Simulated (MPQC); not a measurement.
# BPBE/STO-3G run of C4H11N (butylamine)

Aim: the energy difference between two shapes of C4H11N (butylamine) at BPBE/STO-3G, from 2 runs. 

The calculation is run with MPQC 2.3.1.

6 further runs of the same task are left out: 6 set aside as unsound or not needed.

### Step 1. The system as given

C4H11N has 16 atoms, charge 0, and is taken as a singlet. As SMILES, `CCCCN`. The shape is that of a PBE0-D4/def2-TZVP optimisation. This is one conformer, not always the lowest.

Bond lengths: C1–C2 1.519 Å, C2–C3 1.524 Å, C3–C4 1.520 Å, C4–N5 1.455 Å, C1–H6 1.092 Å, C1–H7 1.095 Å, C1–H8 1.092 Å, C2–H9 1.093 Å, C2–H10 1.095 Å, C3–H11 1.097 Å, C3–H12 1.096 Å, C4–H13 1.094 Å, C4–H14 1.101 Å, N5–H15 1.012 Å, N5–H16 1.013 Å. Some angles: C1–C2–C3 113.7°, C2–C3–C4 114.7°, C3–C4–N5 111.1°, C1–C2–H9 109.3°, C1–C2–H10 109.4°, C3–C2–H9 109.0°, C3–C2–H10 108.5°, C2–C1–H6 111.5°, C2–C1–H7 111.3°, C2–C1–H8 111.1°.

### Step 2. Energy and forces at BPBE/STO-3G

File job.in:

```
% emacs should use -*- KeyVal -*- mode
molecule<Molecule>: (
   symmetry = c1
   unit = bohr
   { atoms geometry } = {
      C  [ -2.36310252 0.12774549 2.72895350 ]
      C  [ -1.65540009 1.61628275 0.37794522 ]
      C  [ -0.72036360 -0.02475541 -1.79523982 ]
      C  [ 1.66730536 -1.52009569 -1.23077862 ]
      N  [ 3.73031937 0.14796556 -0.50587968 ]
      H  [ -0.71658415 -0.79784237 3.56156683 ]
      H  [ -3.76282266 -1.33395767 2.30130847 ]
      H  [ -3.16888174 1.36116973 4.17516090 ]
      H  [ -0.19237412 2.99370413 0.85793566 ]
      H  [ -3.29719414 2.69380459 -0.27419926 ]
      H  [ -0.37548858 1.17351992 -3.45234066 ]
      H  [ -2.20474347 -1.35814617 -2.35308697 ]
      H  [ 1.31921781 -2.81247939 0.34581988 ]
      H  [ 2.10080853 -2.71421363 -2.87918672 ]
      H  [ 5.29009931 -0.85699080 -0.04592034 ]
      H  [ 4.21087672 1.28595863 -1.96909462 ]
   }
)
basis<GaussianBasisSet>: (
   name = "STO-3G"
   molecule = $:molecule
   basisdir = "."
   puream = no
)
mpqc: (
   checkpoint = no
   savestate = no
   restart = no
   do_energy = yes
   do_gradient = yes
   optimize = no
   mole<CLKS>: (
      molecule = $:molecule
      basis = $:basis
      total_charge = 0
      memory = 1000000000
      print_evals = yes
      print_npa = yes
      maxiter = 60
      functional<SumDenFunctional>: (
         a0 = 0
         coefs = [ 1 1 1 ]
         funcs: [ <SlaterXFunctional>: () <Becke88XFunctional>: () <PBECFunctional>: () ]
      )
      integrator<RadialAngularIntegrator>: ( grid = coarse )
      guess_wavefunction<CLHF>: (
         molecule = $:molecule
         total_charge = 0
         memory = 1000000000
         value_accuracy = 1e-3
         basis<GaussianBasisSet>: (
            name = "STO-3G"
            molecule = $:molecule
         )
      )
   )
)
```

The basis set STO-3G is read from a file made from the Basis Set Exchange's data (not shown).

Run with:

```
$ mpqc job.in > job.out
```

Output:

```text
MPQC: Massively Parallel Quantum Chemistry
[...]
      CLSCF::init: total charge = 0
[...]
      nbasis = 36
[...]
      iter     1 energy = -208.9738581213 delta = 2.61896e-01
[...]
  Integrated electron density error = 0.001843598122
  iter     1 energy = -211.0451101351 delta = 2.66321e-01
  Integrated electron density error = -0.000133905639
  iter     2 energy = -211.0522235373 delta = 1.02252e-02
[...]
  Integrated electron density error = -0.000132620929
  iter    10 energy = -211.0550715481 delta = 2.31221e-07
  Integrated electron density error = -0.000132620975
  iter    11 energy = -211.0550715480 delta = 1.04515e-07
  Integrated electron density error = -0.000132620971
  iter    12 energy = -211.0550715496 delta = 2.14412e-08
[...]
  LUMO is    22   A =   0.312266
  total scf energy = -211.0550715496
[...]
  Integrated electron density error = -0.000132620797
  Total Gradient:
[...]
Value of the MolecularEnergy: -211.0550715496
  Gradient of the MolecularEnergy:
      1    0.0051420309
      2    0.0083172720
      3   -0.0124103989
      4    0.0016404644
      5   -0.0129872898
      6   -0.0004078868
      7    0.0112501638
      8   -0.0001645500
      9    0.0167102095
     10   -0.0034681832
     11    0.0170821928
     12    0.0020132508
[...]
        symmetry = c1
[...]
```

It took 16 s on 1 thread of Intel Xeon Platinum 8488C (Sapphire Rapids), shared host; peak memory 0.08 GiB.

### Step 3. The distorted shape, same level

File mol.in:

```
% C4H11N
molecule<Molecule>: (
   symmetry = c1
   unit = bohr
   { atoms geometry } = {
      C  [ -2.37733972 0.14329415 2.73661067 ]
      C  [ -1.63425783 1.68850053 0.38361629 ]
      C  [ -0.69110119 -0.04177995 -1.83932335 ]
      C  [ 1.67689572 -1.54035734 -1.26175124 ]
      N  [ 3.72999812 0.14400091 -0.50433011 ]
      H  [ -0.74800651 -0.80270464 3.55247158 ]
      H  [ -3.81181570 -1.40594868 2.27849759 ]
      H  [ -3.17418620 1.41591887 4.20115597 ]
      H  [ -0.17100699 3.02440462 0.85585318 ]
      H  [ -3.26640294 2.66416046 -0.27048406 ]
      H  [ -0.24588171 1.25048280 -3.45162256 ]
      H  [ -2.21753692 -1.34201735 -2.32062148 ]
      H  [ 1.27593174 -2.84477481 0.33299242 ]
      H  [ 2.07842851 -2.71182502 -2.81331465 ]
      H  [ 5.34599741 -0.90842725 -0.01290872 ]
      H  [ 4.19098358 1.30568737 -1.91767706 ]
   }
)
basis<GaussianBasisSet>: (
   name = "STO-3G"
   molecule = $:molecule
   basisdir = "."
   puream = no
)
mpqc: (
   checkpoint = no
   savestate = no
   restart = no
   do_energy = yes
   do_gradient = yes
   optimize = no
   mole<CLKS>: (
      molecule = $:molecule
      basis = $:basis
      total_charge = 0
      memory = 1000000000
      print_evals = yes
      print_npa = yes
      maxiter = 60
      functional<SumDenFunctional>: (
         a0 = 0
         coefs = [ 1 1 1 ]
         funcs: [ <SlaterXFunctional>: () <Becke88XFunctional>: () <PBECFunctional>: () ]
      )
      integrator<RadialAngularIntegrator>: ( grid = coarse )
      guess_wavefunction<CLHF>: (
         molecule = $:molecule
         total_charge = 0
         memory = 1000000000
         value_accuracy = 1e-3
         basis<GaussianBasisSet>: (
            name = "STO-3G"
            molecule = $:molecule
         )
      )
   )
)
```

The basis set STO-3G is read from a file made from the Basis Set Exchange's data (not shown).

Run with:

```
$ mpqc mol.in > mol.out
```

Output:

```text
MPQC: Massively Parallel Quantum Chemistry
[...]
      CLSCF::init: total charge = 0
[...]
      nbasis = 36
[...]
      iter     1 energy = -208.9570957362 delta = 2.61745e-01
[...]
  Integrated electron density error = 0.002150356474
  iter     1 energy = -211.0396456814 delta = 2.66407e-01
  Integrated electron density error = -0.000159157255
  iter     2 energy = -211.0465350285 delta = 1.01223e-02
[...]
  Integrated electron density error = -0.000157052007
  iter    11 energy = -211.0492922795 delta = 1.33128e-07
  Integrated electron density error = -0.000157052006
  iter    12 energy = -211.0492922810 delta = 3.35753e-08
  Integrated electron density error = -0.000157052005
  iter    13 energy = -211.0492922810 delta = 1.29764e-08
[...]
  LUMO is    22   A =   0.300755
  total scf energy = -211.0492922810
[...]
  Integrated electron density error = -0.000157051209
  Total Gradient:
[...]
Value of the MolecularEnergy: -211.0492922810
  Gradient of the MolecularEnergy:
      1    0.0264932602
      2    0.0138305972
      3   -0.0028659194
      4   -0.0114608260
      5    0.0405823890
      6    0.0032531749
      7    0.0104007517
      8   -0.0361060334
      9    0.0013733022
     10    0.0073340718
     11    0.0011111541
     12   -0.0455939146
[...]
        symmetry = c1
[...]
```

Run time: 13 s. Hardware: 1 thread of Intel Xeon Platinum 8488C (Sapphire Rapids), shared host; peak memory 0.08 GiB.

### Step 4. Summary of results

At BPBE/STO-3G:

| quantity | value |
| --- | --- |
| first shape: total energy | -211.05507 Eh |
| first shape: HOMO energy | -1.86 eV |
| first shape: LUMO energy | 8.50 eV |
| first shape: HOMO–LUMO gap | 10.36 eV |
| first shape: largest force on an atom | 2.673 eV/Å |
| distorted shape: total energy | -211.04929 Eh |
| distorted shape: HOMO energy | -1.83 eV |
| distorted shape: LUMO energy | 8.18 eV |
| distorted shape: HOMO–LUMO gap | 10.01 eV |
| distorted shape: largest force on an atom | 3.409 eV/Å |
| energy change with the atoms displaced | 0.157 eV |

In words: With the atoms displaced the energy rises by 0.16 eV (15.2 kJ/mol). The first shape isn't relaxed at this level, so the change isn't measured from a minimum. The minimal basis adds a large error of its own. The largest force (first shape) is 2.67 eV/Å: the shape isn't a stationary point for this species at this level.
